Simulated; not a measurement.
This script makes vertical spin-state energies of C4H7F, SMILES FCC1CC1 with the program, Python API.

Contents of `c4h7f.xyz`:
```text
12

F     1.40420   -1.35050   -0.35370
C     1.40270   -0.22030    0.40340
C     0.06950    0.44730    0.32720
C    -1.19890   -0.36250    0.23900
C    -0.73190    0.43430   -0.94950
H     1.63660   -0.50300    1.43360
H     2.18910    0.43990    0.02730
H     0.04740    1.35130    0.92470
H    -2.06910   -0.00750    0.77870
H    -1.12100   -1.44310    0.18230
H    -0.34190   -0.11350   -1.80070
H    -1.28680    1.32740   -1.21220
```

The script, `spin.py`:
```python
"""Gap between spin states of C4H7F at one geometry."""

import warnings

import dft as az

BASIS_SET = "cc-pVDZ"
XC = "r2SCAN"
VDW = "d4"

warnings.simplefilter("ignore", az.DeckWarning)

c4h7f = az.Crystal.molecule_from_extxyz("c4h7f.xyz")

model = (
    c4h7f.calculation()
    .basis(gaussian=BASIS_SET)
    .functional(XC, dispersion=VDW)
)
found = {}
for unpaired in [0, 2]:
    r = model.spin("collinear", total=unpaired).run().report
    s = unpaired / 2
    found[unpaired] = r["free_energy_ev"]
    print(f"2S+1 = {unpaired + 1}: E = {found[unpaired]:.5f} eV, <S^2> = {abs(r['mean_field']['state']['spin_squared']):.3f} (pure state {s * (s + 1):.2f})")
lowest = min(found, key=found.get)
for unpaired, e in found.items():
    print(f"multiplicity {unpaired + 1}: {(e - found[lowest]):.3f} eV above the lowest")
```

Which spin state is lowest at this geometry, and how far above lie the others?

In order: multiplicity 1 (+0.00 eV) and multiplicity 3 (+8.01 eV), all at the one geometry.

The run itself:

`python spin.py` gives:
```text
2S+1 = 1: E = -6974.68325 eV, <S^2> = 0.000 (pure state 0.00)
2S+1 = 3: E = -6966.67625 eV, <S^2> = 2.005 (pure state 2.00)
multiplicity 1: 0.000 eV above the lowest
multiplicity 3: 8.007 eV above the lowest
```

Reading the output:
- Total energies depend on the basis set; only differences at equal settings carry meaning.
- The geometry is a force-field or estimated start, not a minimum of this method, and the basis set is short of its limit. All parts are taken at fixed geometry, without zero-point energy.
- It ran for 41 s on 1 thread of Arm Neoverse V2 (shared host), peak memory 0.39 GiB.
